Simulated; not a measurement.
Enthalpy of formation (eV/atom) of solids drawn from the class of oxides, at two levels: PBE (plane waves, PAW), and PBE-D4 (PAW). PBE-D4 runs (SrO and MgO among them) warned that an interatomic distance lies near a switch of the dispersion term, which can move the relaxed cell. The values are static-lattice 0 K energies, with no zero-point or thermal term.

```json
[
 {"solid": "stishovite (SiO2)", "PBE": "-2.586", "PBE-D4": "-2.739"},
 {"solid": "rock-salt SrO", "PBE": "-2.719", "PBE-D4": "-2.812"},
 {"solid": "SiO₂ (P4₁2₁2, No. 92)", "PBE": "-2.782", "PBE-D4": "-2.814"},
 {"solid": "rock-salt BaO", "PBE": "-2.519", "PBE-D4": "?"},
 {"solid": "rutile TiO₂", "PBE": "-3.015", "PBE-D4": "-3.149"},
 {"solid": "rock-salt MgO", "PBE": "-2.683", "PBE-D4": "-2.805"},
 {"solid": "corundum Ga₂O₃ (metastable phase)", "PBE": "-1.792", "PBE-D4": "-1.928"},
 {"solid": "anatase TiO₂ (metastable phase)", "PBE": "-3.048", "PBE-D4": "-3.162"},
 {"solid": "α-quartz (SiO2)", "PBE": "-2.774", "PBE-D4": "-2.829"},
 {"solid": "rock-salt CdO", "PBE": "-1.009", "PBE-D4": "-1.113"}
]
```

**Question.** Estimate the withheld PBE-D4 value from the other rows.

**Answer.** One way: carry over the typical difference. The differences PBE-D4 − PBE of the other rows, in order: -0.153, -0.136, -0.134, -0.122, -0.114, -0.104, -0.093, -0.055, -0.032; median -0.114. Rock-salt BaO: -2.519 + (-0.114) = -2.633 eV/atom; the run gives -2.628 eV/atom. The differences spread from -0.153 to -0.032, so such an estimate is rough.

Over all 10 rows PBE-D4 is the larger in 0.

Database compounds that came out metallic weren't drawn.

Spin–orbit coupling is left out, also for the solids with elements from indium on (rock-salt BaO); its size isn't shown.

The solid named is at each level's own relaxed cell; a reference phase can be a single point on another level's cell. The program's density-functional and Hartree–Fock values are scalar-relativistic unless marked +SOC, with PAW data made under PBE.

The program is a code for electronic structure.
